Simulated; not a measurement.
**Nudged elastic band run: AlH₄OSi**

input.yaml

```yaml
crystal:
  periodic: [false, false, false]
  atoms:
    - { symbol: O, position_ang: [0.02992, 0.10012, -0.112626] }
    - { symbol: Si, position_ang: [-0.916392, 0.236696, -1.474179] }
    - { symbol: Al, position_ang: [1.092658, 0.041184, 1.23742] }
    - { symbol: H, position_ang: [-0.989985, -1.094974, -2.191103] }
    - { symbol: H, position_ang: [-2.311917, 0.684143, -1.093415] }
    - { symbol: H, position_ang: [0.77294, 1.00144, 2.467861] }
    - { symbol: H, position_ang: [2.322776, -0.968619, 1.166042] }
magnetization:
  spin_polarized: true
  initial_magnetization: 1
basis:
  gaussian: { orbitals: def2-SVP }
hamiltonian:
  xc: pbe
  dispersion: d4
neb:
  order_check: false
  images: 9
  f_tol: 0.03
  max_iterations: 60
  final_atoms:
    - { symbol: O, position_ang: [-1.72846083, 0.54647087, -1.08652405] }
    - { symbol: Si, position_ang: [-0.30826326, -0.32587566, -0.83065024] }
    - { symbol: Al, position_ang: [1.10474434, -0.10767066, 1.05844213] }
    - { symbol: H, position_ang: [-0.19603429, -1.21320605, -2.03737648] }
    - { symbol: H, position_ang: [-1.93640589, 1.17586294, -0.37160294] }
    - { symbol: H, position_ang: [0.65889132, 0.95826681, 2.16635394] }
    - { symbol: H, position_ang: [2.40552861, -1.03385826, 1.10135764] }
  initial_path:
    images:
      - { positions_ang: [[0.02992, 0.10012, -0.112626], [-0.916392, 0.236696, -1.474179], [1.092658, 0.041184, 1.23742], [-0.989985, -1.094974, -2.191103], [-2.311917, 0.684143, -1.093415], [0.77294, 1.00144, 2.467861], [2.322776, -0.968619, 1.166042]] }
      - { positions_ang: [[-0.39797798, 0.03692911, -0.18933162], [-0.87384907, 0.22064887, -1.36491547], [1.08219799, 0.06435321, 1.17339686], [-0.7329374, -1.05399585, -2.03311958], [-2.20004491, 0.71883036, -1.08941433], [0.85182109, 0.98894001, 2.42770327], [2.27079028, -0.97571572, 1.07568087]] }
      - { positions_ang: [[-0.82587595, -0.02626178, -0.26603725], [-0.83130613, 0.20460175, -1.25565194], [1.07173797, 0.08752243, 1.10937372], [-0.47588981, -1.0130177, -1.87513617], [-2.08817282, 0.75351773, -1.08541367], [0.93070218, 0.97644002, 2.38754555], [2.21880455, -0.98281244, 0.98531975]] }
      - { positions_ang: [[-1.25377393, -0.08945267, -0.34274287], [-0.7887632, 0.18855462, -1.14638841], [1.06127796, 0.11069164, 1.04535059], [-0.21884221, -0.97203956, -1.71715275], [-1.97630073, 0.78820509, -1.081413], [1.00958327, 0.96394004, 2.34738782], [2.16681883, -0.98990917, 0.89495862]] }
      - { positions_ang: [[-1.6816719, -0.15264356, -0.41944849], [-0.74622026, 0.17250749, -1.03712488], [1.05081795, 0.13386086, 0.98132745], [0.03820538, -0.93106141, -1.55916934], [-1.86442863, 0.82289245, -1.07741234], [1.08846436, 0.95144005, 2.3072301], [2.11483311, -0.99700589, 0.80459749]] }
      - { positions_ang: [[-2.10956988, -0.21583444, -0.49615412], [-0.70367733, 0.15646036, -0.92786134], [1.04035793, 0.15703007, 0.91730431], [0.29525298, -0.89008326, -1.40118592], [-1.75255654, 0.85757981, -1.07341167], [1.16734546, 0.93894006, 2.26707237], [2.06284739, -1.00410261, 0.71423636]] }
      - { positions_ang: [[-2.03334807, -0.06337338, -0.6142281], [-0.62459452, 0.05999316, -0.90841912], [1.05323521, 0.10408993, 0.94553187], [0.19699553, -0.95470782, -1.52842403], [-1.78932641, 0.92123644, -0.93304992], [1.06565463, 0.94280541, 2.24692869], [2.13138363, -1.01005374, 0.79166062]] }
      - { positions_ang: [[-1.95712626, 0.08908768, -0.73230209], [-0.5455117, -0.03647405, -0.8889769], [1.06611249, 0.05114978, 0.97375944], [0.09873807, -1.01933238, -1.65566214], [-1.82609628, 0.98489306, -0.79268818], [0.9639638, 0.94667076, 2.226785], [2.19991988, -1.01600487, 0.86908488]] }
      - { positions_ang: [[-1.88090445, 0.24154875, -0.85037608], [-0.46642889, -0.13294125, -0.86953468], [1.07898978, -0.00179037, 1.001987], [0.00048062, -1.08395693, -1.78290025], [-1.86286615, 1.04854969, -0.65232643], [0.86227297, 0.95053611, 2.20664132], [2.26845612, -1.021956, 0.94650913]] }
      - { positions_ang: [[-1.80468264, 0.39400981, -0.96845006], [-0.38734607, -0.22940846, -0.85009246], [1.09186706, -0.05473051, 1.03021456], [-0.09777683, -1.14858149, -1.91013837], [-1.89963602, 1.11220631, -0.51196469], [0.76058214, 0.95440146, 2.18649763], [2.33699237, -1.02790713, 1.02393339]] }
      - { positions_ang: [[-1.72846083, 0.54647087, -1.08652405], [-0.30826326, -0.32587566, -0.83065024], [1.10474434, -0.10767066, 1.05844213], [-0.19603429, -1.21320605, -2.03737648], [-1.93640589, 1.17586294, -0.37160294], [0.65889132, 0.95826681, 2.16635394], [2.40552861, -1.03385826, 1.10135764]] }
```

Run as:

```bash
$ dft run input.yaml --threads 2 --pin off --max-ram 3072MiB --backend cpu --events-out ev --progress --plain --runs-dir out
```

Output, in part (warnings, iteration lines):

```
NEB end point (image 0): max|allowed force component| = 6.588e-3 eV/Å (the criterion of neb.relax_end_points is 1.000e-2)
NEB end point (image 10): max|allowed force component| = 5.076e-3 eV/Å (the criterion of neb.relax_end_points is 1.000e-2)
NEB iter   1: max|band force component| = 1.649e2 eV/Å  barrier→ = 39.0377 eV  barrier← = 38.0245 eV  Δτ_max = 0.2000 Å  (509 SCF iters)
NEB iter   2: max|band force component| = 7.008e1 eV/Å  barrier→ = 17.0974 eV  barrier← = 16.0841 eV  Δτ_max = 0.1997 Å  (342 SCF iters)
NEB iter   3: max|band force component| = 3.713e1 eV/Å  barrier→ = 9.4405 eV  barrier← = 8.4272 eV  Δτ_max = 0.1989 Å  (303 SCF iters)
NEB iter   4: max|band force component| = 1.852e1 eV/Å  barrier→ = 4.9361 eV  barrier← = 3.9228 eV  Δτ_max = 0.2000 Å  (302 SCF iters)
NEB iter   5: max|band force component| = 9.240e0 eV/Å  barrier→ = 3.6004 eV  barrier← = 2.5871 eV  Δτ_max = 0.1998 Å  (297 SCF iters)
NEB iter   6: max|band force component| = 5.148e0 eV/Å  barrier→ = 3.3970 eV  barrier← = 2.3838 eV  Δτ_max = 0.2000 Å  (301 SCF iters)
NEB iter   7: max|band force component| = 2.096e0 eV/Å  barrier→ = 3.2272 eV  barrier← = 2.2139 eV  Δτ_max = 0.2000 Å  (292 SCF iters)
NEB iter   8: max|band force component| = 3.080e0 eV/Å  barrier→ = 2.9989 eV  barrier← = 1.9857 eV  Δτ_max = 0.2000 Å  (290 SCF iters)
NEB iter   9: max|band force component| = 1.874e0 eV/Å  barrier→ = 2.5292 eV  barrier← = 1.5159 eV  Δτ_max = 0.2000 Å  (282 SCF iters)
NEB iter  10: max|band force component| = 1.645e0 eV/Å  barrier→ = 2.2191 eV  barrier← = 1.2058 eV  Δτ_max = 0.1008 Å  (283 SCF iters)
NEB iter  11: max|band force component| = 9.709e-1 eV/Å  barrier→ = 2.2607 eV  barrier← = 1.2475 eV  Δτ_max = 0.1030 Å  (268 SCF iters)
NEB iter  12: max|band force component| = 5.545e-1 eV/Å  barrier→ = 2.2142 eV  barrier← = 1.2009 eV  Δτ_max = 0.1003 Å  (263 SCF iters)
NEB iter  13: max|band force component| = 1.541e0 eV/Å  barrier→ = 2.2428 eV  barrier← = 1.2295 eV  CI = image 5  Δτ_max = 0.1000 Å  (263 SCF iters)
NEB iter  14: max|band force component| = 1.846e0 eV/Å  barrier→ = 2.2541 eV  barrier← = 1.2408 eV  CI = image 5  Δτ_max = 0.2000 Å  (266 SCF iters)
NEB iter  15: max|band force component| = 1.757e0 eV/Å  barrier→ = 2.7796 eV  barrier← = 1.7663 eV  CI = image 5  Δτ_max = 0.2000 Å  (282 SCF iters)
NEB iter  16: max|band force component| = 1.798e0 eV/Å  barrier→ = 2.8855 eV  barrier← = 1.8722 eV  CI = image 5  Δτ_max = 0.2000 Å  (271 SCF iters)
NEB iter  17: max|band force component| = 7.770e-1 eV/Å  barrier→ = 2.6858 eV  barrier← = 1.6726 eV  CI = image 5  Δτ_max = 0.1990 Å  (277 SCF iters)
NEB iter  18: max|band force component| = 3.374e-1 eV/Å  barrier→ = 2.6428 eV  barrier← = 1.6296 eV  CI = image 5  Δτ_max = 0.2000 Å  (270 SCF iters)
NEB iter  19: max|band force component| = 3.792e-1 eV/Å  barrier→ = 2.6171 eV  barrier← = 1.6039 eV  CI = image 5  Δτ_max = 0.1012 Å  (272 SCF iters)
NEB iter  20: max|band force component| = 2.152e-1 eV/Å  barrier→ = 2.6066 eV  barrier← = 1.5933 eV  CI = image 5  Δτ_max = 0.1004 Å  (261 SCF iters)
NEB iter  21: max|band force component| = 1.524e-1 eV/Å  barrier→ = 2.6019 eV  barrier← = 1.5887 eV  CI = image 5  Δτ_max = 0.1000 Å  (265 SCF iters)
NEB iter  22: max|band force component| = 1.246e-1 eV/Å  barrier→ = 2.5967 eV  barrier← = 1.5835 eV  CI = image 5  Δτ_max = 0.0996 Å  (265 SCF iters)
NEB iter  23: max|band force component| = 1.154e-1 eV/Å  barrier→ = 2.5885 eV  barrier← = 1.5752 eV  CI = image 5  Δτ_max = 0.1006 Å  (267 SCF iters)
NEB iter  24: max|band force component| = 1.762e-1 eV/Å  barrier→ = 2.5739 eV  barrier← = 1.5606 eV  CI = image 5  Δτ_max = 0.0503 Å  (264 SCF iters)
NEB iter  25: max|band force component| = 1.782e-1 eV/Å  barrier→ = 2.5645 eV  barrier← = 1.5512 eV  CI = image 5  Δτ_max = 0.0251 Å  (268 SCF iters)
NEB iter  26: max|band force component| = 1.416e-1 eV/Å  barrier→ = 2.5596 eV  barrier← = 1.5464 eV  CI = image 5  Δτ_max = 0.0500 Å  (270 SCF iters)
NEB iter  27: max|band force component| = 1.438e-1 eV/Å  barrier→ = 2.5506 eV  barrier← = 1.5373 eV  CI = image 5  Δτ_max = 0.0998 Å  (263 SCF iters)
NEB iter  28: max|band force component| = 1.656e-1 eV/Å  barrier→ = 2.5350 eV  barrier← = 1.5217 eV  CI = image 5  Δτ_max = 0.0999 Å  (264 SCF iters)
NEB iter  29: max|band force component| = 1.929e-1 eV/Å  barrier→ = 2.5232 eV  barrier← = 1.5100 eV  CI = image 5  Δτ_max = 0.1031 Å  (265 SCF iters)
NEB iter  30: max|band force component| = 2.245e-1 eV/Å  barrier→ = 2.5163 eV  barrier← = 1.5030 eV  CI = image 5  Δτ_max = 0.0507 Å  (264 SCF iters)
NEB iter  31: max|band force component| = 2.200e-1 eV/Å  barrier→ = 2.5127 eV  barrier← = 1.4995 eV  CI = image 5  Δτ_max = 0.1014 Å  (264 SCF iters)
NEB iter  32: max|band force component| = 4.623e-1 eV/Å  barrier→ = 2.5104 eV  barrier← = 1.4971 eV  CI = image 5  Δτ_max = 0.0501 Å  (272 SCF iters)
NEB iter  33: max|band force component| = 2.165e-1 eV/Å  barrier→ = 2.5092 eV  barrier← = 1.4960 eV  CI = image 5  Δτ_max = 0.1005 Å  (273 SCF iters)
NEB iter  34: max|band force component| = 3.068e-1 eV/Å  barrier→ = 2.5086 eV  barrier← = 1.4953 eV  CI = image 5  Δτ_max = 0.0501 Å  (268 SCF iters)
NEB iter  35: max|band force component| = 2.705e-1 eV/Å  barrier→ = 2.5082 eV  barrier← = 1.4949 eV  CI = image 5  Δτ_max = 0.0804 Å  (268 SCF iters)
NEB iter  36: max|band force component| = 1.288e-1 eV/Å  barrier→ = 2.5079 eV  barrier← = 1.4946 eV  CI = image 5  Δτ_max = 0.0696 Å  (267 SCF iters)
NEB iter  37: max|band force component| = 9.472e-2 eV/Å  barrier→ = 2.5076 eV  barrier← = 1.4943 eV  CI = image 5  Δτ_max = 0.1991 Å  (262 SCF iters)
NEB iter  38: max|band force component| = 4.322e-1 eV/Å  barrier→ = 2.5073 eV  barrier← = 1.4941 eV  CI = image 5  Δτ_max = 0.0998 Å  (271 SCF iters)
NEB iter  39: max|band force component| = 1.943e-1 eV/Å  barrier→ = 2.5071 eV  barrier← = 1.4939 eV  CI = image 5  Δτ_max = 0.2000 Å  (256 SCF iters)
NEB iter  40: max|band force component| = 4.048e-1 eV/Å  barrier→ = 2.5070 eV  barrier← = 1.4938 eV  CI = image 5  Δτ_max = 0.0994 Å  (262 SCF iters)
NEB iter  41: max|band force component| = 2.322e-1 eV/Å  barrier→ = 2.5069 eV  barrier← = 1.4936 eV  CI = image 5  Δτ_max = 0.0584 Å  (256 SCF iters)
NEB iter  42: max|band force component| = 9.127e-2 eV/Å  barrier→ = 2.5068 eV  barrier← = 1.4936 eV  CI = image 5  Δτ_max = 0.1002 Å  (250 SCF iters)
NEB iter  43: max|band force component| = 1.992e-1 eV/Å  barrier→ = 2.5068 eV  barrier← = 1.4936 eV  CI = image 5  Δτ_max = 0.0317 Å  (257 SCF iters)
NEB iter  44: max|band force component| = 1.177e-1 eV/Å  barrier→ = 2.5068 eV  barrier← = 1.4935 eV  CI = image 5  Δτ_max = 0.0203 Å  (237 SCF iters)
NEB iter  45: max|band force component| = 2.371e-1 eV/Å  barrier→ = 2.5068 eV  barrier← = 1.4935 eV  CI = image 5  Δτ_max = 0.0239 Å  (231 SCF iters)
NEB iter  46: max|band force component| = 3.417e-1 eV/Å  barrier→ = 2.5068 eV  barrier← = 1.4935 eV  CI = image 5  Δτ_max = 0.0254 Å  (237 SCF iters)
NEB iter  47: max|band force component| = 8.546e-2 eV/Å  barrier→ = 2.5068 eV  barrier← = 1.4935 eV  CI = image 5  Δτ_max = 0.0412 Å  (237 SCF iters)
NEB iter  48: max|band force component| = 2.717e-1 eV/Å  barrier→ = 2.5068 eV  barrier← = 1.4935 eV  CI = image 5  Δτ_max = 0.0345 Å  (224 SCF iters)
NEB iter  49: max|band force component| = 3.171e-1 eV/Å  barrier→ = 2.5068 eV  barrier← = 1.4935 eV  CI = image 5  Δτ_max = 0.0504 Å  (226 SCF iters)
NEB iter  50: max|band force component| = 1.930e-1 eV/Å  barrier→ = 2.5068 eV  barrier← = 1.4935 eV  CI = image 5  Δτ_max = 0.0504 Å  (261 SCF iters)
NEB iter  51: max|band force component| = 1.502e-1 eV/Å  barrier→ = 2.5068 eV  barrier← = 1.4935 eV  CI = image 5  Δτ_max = 0.0500 Å  (252 SCF iters)
NEB iter  52: max|band force component| = 9.952e-2 eV/Å  barrier→ = 2.5068 eV  barrier← = 1.4935 eV  CI = image 5  Δτ_max = 0.0500 Å  (257 SCF iters)
NEB iter  53: max|band force component| = 9.016e-2 eV/Å  barrier→ = 2.5068 eV  barrier← = 1.4935 eV  CI = image 5  Δτ_max = 0.0500 Å  (258 SCF iters)
NEB iter  54: max|band force component| = 9.836e-2 eV/Å  barrier→ = 2.5068 eV  barrier← = 1.4935 eV  CI = image 5  Δτ_max = 0.0500 Å  (256 SCF iters)
NEB iter  55: max|band force component| = 9.925e-2 eV/Å  barrier→ = 2.5068 eV  barrier← = 1.4935 eV  CI = image 5  Δτ_max = 0.0997 Å  (232 SCF iters)
NEB iter  56: max|band force component| = 9.298e-2 eV/Å  barrier→ = 2.5068 eV  barrier← = 1.4935 eV  CI = image 5  Δτ_max = 0.0997 Å  (261 SCF iters)
NEB iter  57: max|band force component| = 7.882e-2 eV/Å  barrier→ = 2.5068 eV  barrier← = 1.4935 eV  CI = image 5  Δτ_max = 0.0996 Å  (249 SCF iters)
NEB iter  58: max|band force component| = 7.207e-2 eV/Å  barrier→ = 2.5068 eV  barrier← = 1.4935 eV  CI = image 5  Δτ_max = 0.0998 Å  (255 SCF iters)
NEB iter  59: max|band force component| = 3.913e-1 eV/Å  barrier→ = 2.5068 eV  barrier← = 1.4935 eV  CI = image 5  Δτ_max = 0.0502 Å  (256 SCF iters)
NEB iter  60: max|band force component| = 1.783e-1 eV/Å  barrier→ = 2.5068 eV  barrier← = 1.4935 eV  CI = image 5  Δτ_max = 0.0997 Å  (260 SCF iters)
Error: NEB band did not converge after 60 iterations: max|band force component| = 1.78e-1 eV/Å (threshold 3.0e-2); raise `neb.max_iterations` in a new run, which can start from the last band evaluated (`neb.initial_path`, with `crystal.atoms` and `neb.final_atoms` set to its first and last images), …
```

It did not converge within its limit. The band didn't meet its force threshold, so its energies are provisional: the largest band force was still 0.18 eV/Å, and over the last iterations the top stayed at 2.51 eV.

Final band (atoms are numbered from 1 in the order of the input):

```tsv
image	path coordinate (Å)	energy (kJ/mol)	O1–Al3 (Å)	Si2–H5 (Å)	O1–H5 (Å)
0	0.00	0.0	1.72	1.51	2.61
1	0.58	0.3	1.72	1.51	2.60
2	1.16	0.8	1.72	1.51	2.59
3	1.74	4.7	1.72	1.51	2.50
4	2.31	101.9	1.70	1.50	1.92
5	2.89	241.9	1.75	1.69	1.28
6	4.09	173.6	1.79	2.55	0.98
7	5.29	120.5	1.89	2.47	0.98
8	6.50	137.9	2.44	2.40	0.98
9	7.71	122.9	3.38	2.27	0.97
10	8.93	97.8	3.61	2.26	0.97
```

Run time: 10 min on 2 threads of Arm Neoverse V2, with other jobs on the host, peak memory 0.15 GiB.
